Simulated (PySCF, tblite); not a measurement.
# CH₂O: fragmentation of the cation, part 3 of 4

tblite 0.8.0 and PySCF 2.14.0. Atoms count from 0.

### Step 22. Single point (CHO+): wavefunction

Geometry: PBE0-D3(BJ)/def2-SVP.

Job settings and geometry (Å):

```
{"job": {"kind": "sp", "xc": "CCSD(T)", "basis": "jun-cc-pV(T+d)Z", "grid": 2}, "charge": 1, "multiplicity": 1}
C      0.267800     0.274131    -0.026077
O      1.143585    -0.398517    -0.049053
H     -0.612922     0.950898    -0.002880
```

Method: wavefunction single point, frozen core, gas phase.

The log of the run:

```text
final grid: 27792 points
cycle   1  E = -112.8803722072  dE =  7.020e-01  |g| = 6.907e-01  |ddm| = 1.130e+00
cycle   2  E = -112.9529944048  dE = -7.262e-02  |g| = 5.792e-01  |ddm| = 5.372e-01
cycle   3  E = -113.0093421696  dE = -5.635e-02  |g| = 8.286e-02  |ddm| = 2.348e-01
cycle   4  E = -113.0106152442  dE = -1.273e-03  |g| = 1.693e-02  |ddm| = 3.954e-02
cycle   5  E = -113.0107168048  dE = -1.016e-04  |g| = 3.563e-03  |ddm| = 1.403e-02
cycle   6  E = -113.0107224158  dE = -5.611e-06  |g| = 9.791e-04  |ddm| = 3.298e-03
cycle   7  E = -113.0107227222  dE = -3.063e-07  |g| = 1.301e-04  |ddm| = 8.540e-04
cycle   8  E = -113.0107227268  dE = -4.612e-09  |g| = 9.631e-06  |ddm| = 9.751e-05
converged SCF energy = -113.0107227268
E(HF, exact integrals) = -113.0108136564
E(MP2) = -113.3760383696
E(CCSD) = -113.3764763031
E(CCSD(T)) = -113.3936719958
T1 diagnostic = 0.0187
```

Wall time 9.3 s (1 thread of Arm Neoverse V1, shared host); peak memory 0.59 GiB.

### Step 23. Single point (CO+ (doublet)): wavefunction

Geometry: PBE0-D3(BJ)/def2-SVP.

Job settings and geometry (Å):

```
{"job": {"kind": "sp", "xc": "CCSD(T)", "basis": "jun-cc-pV(T+d)Z", "grid": 2}, "charge": 1, "multiplicity": 2}
C      0.051875    -0.008880    -0.017604
O      1.145465    -0.195597    -0.049664
```

Method: wavefunction single point, frozen core, gas phase.

The log of the run:

```text
final grid: 22416 points
cycle   1  E = -112.1326323638  dE =  7.727e-01  |g| = 5.014e-01  |ddm| = 8.168e-01
cycle   2  E = -112.2237097326  dE = -9.108e-02  |g| = 4.070e-01  |ddm| = 4.447e-01
cycle   3  E = -112.2852825139  dE = -6.157e-02  |g| = 1.047e-01  |ddm| = 1.925e-01
cycle   4  E = -112.2922884032  dE = -7.006e-03  |g| = 4.072e-02  |ddm| = 6.120e-02
cycle   5  E = -112.2962999977  dE = -4.012e-03  |g| = 2.792e-02  |ddm| = 5.811e-02
cycle   6  E = -112.2989378517  dE = -2.638e-03  |g| = 2.072e-02  |ddm| = 5.210e-02
cycle   7  E = -112.3008573344  dE = -1.919e-03  |g| = 1.613e-02  |ddm| = 4.837e-02
cycle   8  E = -112.3030641452  dE = -2.207e-03  |g| = 7.369e-03  |ddm| = 8.393e-02
cycle   9  E = -112.3034040036  dE = -3.399e-04  |g| = 1.616e-03  |ddm| = 4.571e-02
cycle  10  E = -112.3034031337  dE =  8.698e-07  |g| = 8.582e-04  |ddm| = 5.809e-03
cycle  11  E = -112.3034059680  dE = -2.834e-06  |g| = 2.551e-04  |ddm| = 3.762e-03
cycle  12  E = -112.3034060009  dE = -3.286e-08  |g| = 4.553e-05  |ddm| = 2.990e-04
cycle  13  E = -112.3034060039  dE = -2.993e-09  |g| = 2.047e-05  |ddm| = 8.668e-05
converged SCF energy = -112.3034060039
E(HF, exact integrals) = -112.3035136015
E(MP2) = -112.6155222572
E(CCSD) = -112.6296914170
E(CCSD(T)) = -112.6460737974
T1 diagnostic = 0.0726
```

Run time: 23 s. Hardware: 1 thread of Arm Neoverse V1, shared host; peak memory 1.8 GiB.

### Step 24. Fragmentation of the cation: CCSD(T)/jun-cc-pV(T+d)Z

This step combines the energies above: geometries from PBE0-D3(BJ)/def2-SVP, zero-point and thermal terms from PBE0-D3(BJ)/def2-SVP.

Job settings and geometry (Å):

```
{"job": {"kind": "ms", "cap": 5, "geom": {"xc": "PBE0", "basis": "def2-SVP", "d3": "d3bj", "grid": 1}, "hess": 1, "level": {"xc": "CCSD(T)", "basis": "jun-cc-pV(T+d)Z"}}, "charge": 0, "multiplicity": 1}
C      0.007208     0.002268    -0.011334
O      1.184402    -0.209219    -0.026818
H     -0.751834    -0.821009     0.007494
H     -0.418274     1.038252    -0.014582
```

Output (the driver's rows laid out field by field):

```text
fragmentation thresholds of the radical cation, CCSD(T)/jun-cc-pV(T+d)Z // PBE0-D3(BJ)/def2-SVP

row 1
  mz                      29
  route                   bond cut
  ion                     formula CHO, charge 1, multiplicity 1, smiles C#[O+], kept yes, pieces 1, point_group Cinfv
  lost                    formula H, charge 0, multiplicity 2, smiles [H], kept yes, pieces 1
  threshold_ev            11.8112
  electronic_ev           12.0903
  enthalpy                1144.82

row 2
  mz                      28
  route                   H2 lost
  ion                     formula CO, charge 1, multiplicity 2, smiles [C]#[O+], kept yes, pieces 1, point_group Cinfv
  lost                    formula H2, charge 0, multiplicity 1, smiles [H][H], kept yes, pieces 1, point_group Dinfh
  threshold_ev            13.8282
  electronic_ev           14.1389
  enthalpy                1341.56
  flags                   spin_contaminated
```

Wall time 5.1 min (1 thread of Arm Neoverse V1, shared host).

Some single points behind these values are not shown above.

From this job:

```tsv
quantity	value
vertical ionisation	10.87 eV
adiabatic ionisation	10.79 eV
```

Thresholds above the neutral molecule, for the routes that were computed (an m/z can be reached lower by another route):

```tsv
m/z	ion	lost	route	eV
29	C#[O+]	[H]	bond cut	11.81
28	[C]#[O+]	[H][H]	H2 lost	13.83
```

### Step 25. Single point (CH2O): wavefunction

Geometry: PBE0-D3(BJ)/def2-SVP.

Job settings and geometry (Å):

```
{"job": {"kind": "sp", "xc": "MP2", "basis": "jun-cc-pV(T+d)Z", "grid": 2}, "charge": 0, "multiplicity": 1}
C      0.007208     0.002268    -0.011334
O      1.184402    -0.209219    -0.026818
H     -0.751834    -0.821009     0.007494
H     -0.418274     1.038252    -0.014582
```

Method: wavefunction single point, frozen core, gas phase.

The log of the run:

```text
final grid: 33160 points
cycle   1  E = -113.8118192075  dE =  1.887e-01  |g| = 6.661e-01  |ddm| = 1.186e+00
cycle   2  E = -113.8557621763  dE = -4.394e-02  |g| = 5.785e-01  |ddm| = 5.188e-01
cycle   3  E = -113.9121509292  dE = -5.639e-02  |g| = 4.635e-02  |ddm| = 2.306e-01
cycle   4  E = -113.9130643193  dE = -9.134e-04  |g| = 1.924e-02  |ddm| = 4.409e-02
cycle   5  E = -113.9132625162  dE = -1.982e-04  |g| = 7.811e-03  |ddm| = 1.912e-02
cycle   6  E = -113.9133165220  dE = -5.401e-05  |g| = 2.698e-03  |ddm| = 1.173e-02
cycle   7  E = -113.9133204822  dE = -3.960e-06  |g| = 3.968e-04  |ddm| = 3.550e-03
cycle   8  E = -113.9133205592  dE = -7.700e-08  |g| = 5.568e-05  |ddm| = 5.353e-04
cycle   9  E = -113.9133205613  dE = -2.117e-09  |g| = 1.116e-05  |ddm| = 9.395e-05
converged SCF energy = -113.9133205613
E(HF, exact integrals) = -113.9133763294
E(MP2) = -114.3110275708
```

Wall time 1.4 s (1 thread of Arm Neoverse V1, shared host).

### Step 26. Single point (CH₂O+ (doublet)): wavefunction

Geometry: PBE0-D3(BJ)/def2-SVP, that of another charge or spin state.

Job settings and geometry (Å):

```
{"job": {"kind": "sp", "xc": "MP2", "basis": "jun-cc-pV(T+d)Z", "grid": 2}, "charge": 1, "multiplicity": 2}
C      0.007208     0.002268    -0.011334
O      1.184402    -0.209219    -0.026818
H     -0.751834    -0.821009     0.007494
H     -0.418274     1.038252    -0.014582
```

Method: wavefunction single point, frozen core, gas phase.

The log of the run:

```text
final grid: 33160 points
cycle   1  E = -113.5287421190  dE = -5.620e-02  |g| = 2.240e-01  |ddm| = 2.486e-01
cycle   2  E = -113.5456075751  dE = -1.687e-02  |g| = 1.720e-01  |ddm| = 1.444e-01
cycle   3  E = -113.5578341010  dE = -1.223e-02  |g| = 4.673e-02  |ddm| = 6.790e-02
cycle   4  E = -113.5630810762  dE = -5.247e-03  |g| = 2.386e-02  |ddm| = 5.453e-02
cycle   5  E = -113.5646974259  dE = -1.616e-03  |g| = 1.020e-02  |ddm| = 3.885e-02
cycle   6  E = -113.5649088879  dE = -2.115e-04  |g| = 5.669e-03  |ddm| = 1.419e-02
cycle   7  E = -113.5649859561  dE = -7.707e-05  |g| = 3.311e-03  |ddm| = 1.067e-02
cycle   8  E = -113.5650198280  dE = -3.387e-05  |g| = 1.865e-03  |ddm| = 6.024e-03
cycle   9  E = -113.5650364909  dE = -1.666e-05  |g| = 8.570e-04  |ddm| = 6.320e-03
cycle  10  E = -113.5650393394  dE = -2.848e-06  |g| = 3.759e-04  |ddm| = 2.570e-03
cycle  11  E = -113.5650397608  dE = -4.214e-07  |g| = 9.316e-05  |ddm| = 1.314e-03
cycle  12  E = -113.5650397742  dE = -1.335e-08  |g| = 1.921e-05  |ddm| = 1.403e-04
cycle  13  E = -113.5650397746  dE = -4.144e-10  |g| = 4.505e-06  |ddm| = 2.382e-05
converged SCF energy = -113.5650397746
E(HF, exact integrals) = -113.5650910287
E(MP2) = -113.8955058687
```

Run time: 2.6 s. Hardware: 1 thread of Arm Neoverse V1, shared host.

### Step 27. Single point (CH₂O): wavefunction

Geometry: PBE0-D3(BJ)/def2-SVP, that of another charge or spin state.

Job settings and geometry (Å):

```
{"job": {"kind": "sp", "xc": "MP2", "basis": "jun-cc-pV(T+d)Z", "grid": 2}, "charge": 0, "multiplicity": 1}
C     -0.001060     0.007992    -0.022282
O      1.167721    -0.193709    -0.047972
H     -0.725977    -0.859359     0.013770
H     -0.394468     1.068227    -0.034062
```

Level: wavefunction single point, frozen core, gas phase.

The log of the run:

```text
final grid: 33160 points
cycle   1  E = -113.8112693858  dE =  2.032e-01  |g| = 6.674e-01  |ddm| = 1.189e+00
cycle   2  E = -113.8562550830  dE = -4.499e-02  |g| = 5.738e-01  |ddm| = 5.158e-01
cycle   3  E = -113.9114241651  dE = -5.517e-02  |g| = 4.594e-02  |ddm| = 2.283e-01
cycle   4  E = -113.9123329757  dE = -9.088e-04  |g| = 1.901e-02  |ddm| = 4.407e-02
cycle   5  E = -113.9125253451  dE = -1.924e-04  |g| = 7.697e-03  |ddm| = 1.888e-02
cycle   6  E = -113.9125770809  dE = -5.174e-05  |g| = 2.597e-03  |ddm| = 1.155e-02
cycle   7  E = -113.9125806754  dE = -3.595e-06  |g| = 3.780e-04  |ddm| = 3.361e-03
cycle   8  E = -113.9125807454  dE = -7.001e-08  |g| = 5.380e-05  |ddm| = 5.080e-04
cycle   9  E = -113.9125807475  dE = -2.019e-09  |g| = 1.052e-05  |ddm| = 9.347e-05
converged SCF energy = -113.9125807475
E(HF, exact integrals) = -113.9126392875
E(MP2) = -114.3093544921
```

Run time: 1.4 s. Hardware: 1 thread of Arm Neoverse V1, shared host.

### Step 28. Single point (CH2O+ (doublet), C=[O+]): wavefunction

Geometry: PBE0-D3(BJ)/def2-SVP.

Job settings and geometry (Å):

```
{"job": {"kind": "sp", "xc": "MP2", "basis": "jun-cc-pV(T+d)Z", "grid": 2}, "charge": 1, "multiplicity": 2}
C     -0.001060     0.007992    -0.022282
O      1.167721    -0.193709    -0.047972
H     -0.725977    -0.859359     0.013770
H     -0.394468     1.068227    -0.034062
```

Method: wavefunction single point, frozen core, gas phase.

The log of the run:

```text
final grid: 33160 points
cycle   1  E = -113.5302797028  dE = -5.611e-02  |g| = 2.213e-01  |ddm| = 2.485e-01
cycle   2  E = -113.5468875479  dE = -1.661e-02  |g| = 1.681e-01  |ddm| = 1.418e-01
cycle   3  E = -113.5585213448  dE = -1.163e-02  |g| = 4.600e-02  |ddm| = 6.628e-02
cycle   4  E = -113.5635518959  dE = -5.031e-03  |g| = 2.348e-02  |ddm| = 5.333e-02
cycle   5  E = -113.5651066945  dE = -1.555e-03  |g| = 1.001e-02  |ddm| = 3.803e-02
cycle   6  E = -113.5653137212  dE = -2.070e-04  |g| = 5.496e-03  |ddm| = 1.415e-02
cycle   7  E = -113.5653866430  dE = -7.292e-05  |g| = 3.206e-03  |ddm| = 1.036e-02
cycle   8  E = -113.5654183272  dE = -3.168e-05  |g| = 1.771e-03  |ddm| = 5.858e-03
cycle   9  E = -113.5654330430  dE = -1.472e-05  |g| = 8.096e-04  |ddm| = 5.893e-03
cycle  10  E = -113.5654355361  dE = -2.493e-06  |g| = 3.462e-04  |ddm| = 2.358e-03
cycle  11  E = -113.5654359039  dE = -3.677e-07  |g| = 8.183e-05  |ddm| = 1.212e-03
cycle  12  E = -113.5654359141  dE = -1.024e-08  |g| = 1.753e-05  |ddm| = 1.234e-04
cycle  13  E = -113.5654359145  dE = -3.391e-10  |g| = 4.185e-06  |ddm| = 2.118e-05
converged SCF energy = -113.5654359145
E(HF, exact integrals) = -113.5654907815
E(MP2) = -113.8961990775
```

Run time: 2.6 s. Hardware: 1 thread of Arm Neoverse V1, shared host.

### Step 29. Single point (CHO+): wavefunction

Geometry: PBE0-D3(BJ)/def2-SVP.

Job settings and geometry (Å):

```
{"job": {"kind": "sp", "xc": "MP2", "basis": "jun-cc-pV(T+d)Z", "grid": 2}, "charge": 1, "multiplicity": 1}
C      0.267800     0.274131    -0.026077
O      1.143585    -0.398517    -0.049053
H     -0.612922     0.950898    -0.002880
```

Method: wavefunction single point, frozen core, gas phase.

The log of the run:

```text
final grid: 27792 points
cycle   1  E = -112.8803722072  dE =  7.020e-01  |g| = 6.907e-01  |ddm| = 1.130e+00
cycle   2  E = -112.9529944048  dE = -7.262e-02  |g| = 5.792e-01  |ddm| = 5.372e-01
cycle   3  E = -113.0093421696  dE = -5.635e-02  |g| = 8.286e-02  |ddm| = 2.348e-01
cycle   4  E = -113.0106152442  dE = -1.273e-03  |g| = 1.693e-02  |ddm| = 3.954e-02
cycle   5  E = -113.0107168048  dE = -1.016e-04  |g| = 3.563e-03  |ddm| = 1.403e-02
cycle   6  E = -113.0107224158  dE = -5.611e-06  |g| = 9.791e-04  |ddm| = 3.298e-03
cycle   7  E = -113.0107227222  dE = -3.063e-07  |g| = 1.301e-04  |ddm| = 8.540e-04
cycle   8  E = -113.0107227268  dE = -4.612e-09  |g| = 9.631e-06  |ddm| = 9.751e-05
converged SCF energy = -113.0107227268
E(HF, exact integrals) = -113.0108136564
E(MP2) = -113.3760379820
```

Run time: 0.88 s. Hardware: 1 thread of Arm Neoverse V1, shared host.

### Step 30. Single point (CO+ (doublet)): wavefunction

Geometry: PBE0-D3(BJ)/def2-SVP.

Job settings and geometry (Å):

```
{"job": {"kind": "sp", "xc": "MP2", "basis": "jun-cc-pV(T+d)Z", "grid": 2}, "charge": 1, "multiplicity": 2}
C      0.051875    -0.008880    -0.017604
O      1.145465    -0.195597    -0.049664
```

With the program's defaults for keys left out, this is: wavefunction single point, frozen core, gas phase.

The log of the run:

```text
final grid: 22416 points
cycle   1  E = -112.1326323638  dE =  7.727e-01  |g| = 5.014e-01  |ddm| = 8.168e-01
cycle   2  E = -112.2237097326  dE = -9.108e-02  |g| = 4.070e-01  |ddm| = 4.447e-01
cycle   3  E = -112.2852825139  dE = -6.157e-02  |g| = 1.047e-01  |ddm| = 1.925e-01
cycle   4  E = -112.2922884032  dE = -7.006e-03  |g| = 4.072e-02  |ddm| = 6.120e-02
cycle   5  E = -112.2962999977  dE = -4.012e-03  |g| = 2.792e-02  |ddm| = 5.811e-02
cycle   6  E = -112.2989378517  dE = -2.638e-03  |g| = 2.072e-02  |ddm| = 5.210e-02
cycle   7  E = -112.3008573344  dE = -1.919e-03  |g| = 1.613e-02  |ddm| = 4.837e-02
cycle   8  E = -112.3030641452  dE = -2.207e-03  |g| = 7.369e-03  |ddm| = 8.393e-02
cycle   9  E = -112.3034040036  dE = -3.399e-04  |g| = 1.616e-03  |ddm| = 4.571e-02
cycle  10  E = -112.3034031337  dE =  8.698e-07  |g| = 8.582e-04  |ddm| = 5.809e-03
cycle  11  E = -112.3034059680  dE = -2.834e-06  |g| = 2.551e-04  |ddm| = 3.762e-03
cycle  12  E = -112.3034060009  dE = -3.286e-08  |g| = 4.553e-05  |ddm| = 2.990e-04
cycle  13  E = -112.3034060039  dE = -2.993e-09  |g| = 2.047e-05  |ddm| = 8.668e-05
converged SCF energy = -112.3034060039
E(HF, exact integrals) = -112.3035136015
E(MP2) = -112.6155223508
```

Wall time 0.97 s (1 thread of Arm Neoverse V1, shared host).

### Step 31. Fragmentation of the cation: MP2/jun-cc-pV(T+d)Z

This step combines the energies above: geometries from PBE0-D3(BJ)/def2-SVP, zero-point and thermal terms from PBE0-D3(BJ)/def2-SVP.

Job settings and geometry (Å):

```
{"job": {"kind": "ms", "cap": 5, "geom": {"xc": "PBE0", "basis": "def2-SVP", "d3": "d3bj", "grid": 1}, "hess": 1, "level": {"xc": "MP2", "basis": "jun-cc-pV(T+d)Z"}}, "charge": 0, "multiplicity": 1}
C      0.007208     0.002268    -0.011334
O      1.184402    -0.209219    -0.026818
H     -0.751834    -0.821009     0.007494
H     -0.418274     1.038252    -0.014582
```

Output (the driver's rows laid out field by field):

```text
fragmentation thresholds of the radical cation, MP2/jun-cc-pV(T+d)Z // PBE0-D3(BJ)/def2-SVP

row 1
  mz                      29
  route                   bond cut
  ion                     formula CHO, charge 1, multiplicity 1, smiles C#[O+], kept yes, pieces 1, point_group Cinfv
  lost                    formula H, charge 0, multiplicity 2, smiles [H], kept yes, pieces 1
  threshold_ev            11.5628
  electronic_ev           11.8418
  enthalpy                1120.84

row 2
  mz                      28
  route                   H2 lost
  ion                     formula CO, charge 1, multiplicity 2, smiles [C]#[O+], kept yes, pieces 1, point_group Cinfv
  lost                    formula H2, charge 0, multiplicity 1, smiles [H][H], kept yes, pieces 1, point_group Dinfh
  threshold_ev            14.1448
  electronic_ev           14.4557
  enthalpy                1372.12
  flags                   spin_contaminated
```

Run time: 10 s. Hardware: 1 thread of Arm Neoverse V1, shared host.

Some single points behind these values are not shown above.

In short:

```tsv
quantity	value
vertical ionisation	11.31 eV
adiabatic ionisation	11.21 eV
```

Thresholds above the neutral molecule, for the routes that were computed (an m/z can be reached lower by another route):

```tsv
m/z	ion	lost	route	eV
29	C#[O+]	[H]	bond cut	11.56
28	[C]#[O+]	[H][H]	H2 lost	14.14
```

### Step 32. Single point (CH₂O): HF/jun-cc-pV(T+d)Z

Geometry: PBE0-D3(BJ)/def2-SVP.

Job settings and geometry (Å):

```
{"job": {"kind": "sp", "xc": "HF", "basis": "jun-cc-pV(T+d)Z", "grid": 2}, "charge": 0, "multiplicity": 1}
C      0.007208     0.002268    -0.011334
O      1.184402    -0.209219    -0.026818
H     -0.751834    -0.821009     0.007494
H     -0.418274     1.038252    -0.014582
```

The log of the run:

```text
final grid: 33160 points
cycle   1  E = -113.8118192075  dE =  1.887e-01  |g| = 6.661e-01  |ddm| = 1.186e+00
cycle   2  E = -113.8557621763  dE = -4.394e-02  |g| = 5.785e-01  |ddm| = 5.188e-01
cycle   3  E = -113.9121509292  dE = -5.639e-02  |g| = 4.635e-02  |ddm| = 2.306e-01
cycle   4  E = -113.9130643193  dE = -9.134e-04  |g| = 1.924e-02  |ddm| = 4.409e-02
cycle   5  E = -113.9132625162  dE = -1.982e-04  |g| = 7.811e-03  |ddm| = 1.912e-02
cycle   6  E = -113.9133165220  dE = -5.401e-05  |g| = 2.698e-03  |ddm| = 1.173e-02
cycle   7  E = -113.9133204822  dE = -3.960e-06  |g| = 3.968e-04  |ddm| = 3.550e-03
cycle   8  E = -113.9133205592  dE = -7.700e-08  |g| = 5.568e-05  |ddm| = 5.353e-04
cycle   9  E = -113.9133205613  dE = -2.117e-09  |g| = 1.116e-05  |ddm| = 9.395e-05
converged SCF energy = -113.9133205613
```

It took 0.22 s on 1 thread of Arm Neoverse V1, shared host.

### Step 33. Single point (CH₂O+ (doublet)): HF/jun-cc-pV(T+d)Z

Geometry: PBE0-D3(BJ)/def2-SVP, that of another charge or spin state.

Job settings and geometry (Å):

```
{"job": {"kind": "sp", "xc": "HF", "basis": "jun-cc-pV(T+d)Z", "grid": 2}, "charge": 1, "multiplicity": 2}
C      0.007208     0.002268    -0.011334
O      1.184402    -0.209219    -0.026818
H     -0.751834    -0.821009     0.007494
H     -0.418274     1.038252    -0.014582
```

The log of the run:

```text
final grid: 33160 points
cycle   1  E = -113.5287421190  dE = -5.620e-02  |g| = 2.240e-01  |ddm| = 2.486e-01
cycle   2  E = -113.5456075751  dE = -1.687e-02  |g| = 1.720e-01  |ddm| = 1.444e-01
cycle   3  E = -113.5578341010  dE = -1.223e-02  |g| = 4.673e-02  |ddm| = 6.790e-02
cycle   4  E = -113.5630810762  dE = -5.247e-03  |g| = 2.386e-02  |ddm| = 5.453e-02
cycle   5  E = -113.5646974259  dE = -1.616e-03  |g| = 1.020e-02  |ddm| = 3.885e-02
cycle   6  E = -113.5649088879  dE = -2.115e-04  |g| = 5.669e-03  |ddm| = 1.419e-02
cycle   7  E = -113.5649859561  dE = -7.707e-05  |g| = 3.311e-03  |ddm| = 1.067e-02
cycle   8  E = -113.5650198280  dE = -3.387e-05  |g| = 1.865e-03  |ddm| = 6.024e-03
cycle   9  E = -113.5650364909  dE = -1.666e-05  |g| = 8.570e-04  |ddm| = 6.320e-03
cycle  10  E = -113.5650393394  dE = -2.848e-06  |g| = 3.759e-04  |ddm| = 2.570e-03
cycle  11  E = -113.5650397608  dE = -4.214e-07  |g| = 9.316e-05  |ddm| = 1.314e-03
cycle  12  E = -113.5650397742  dE = -1.335e-08  |g| = 1.921e-05  |ddm| = 1.403e-04
cycle  13  E = -113.5650397746  dE = -4.144e-10  |g| = 4.505e-06  |ddm| = 2.382e-05
converged SCF energy = -113.5650397746
```

Run time: 0.35 s. Hardware: 1 thread of Arm Neoverse V1, shared host.

(Continued in part 4 of 4.)
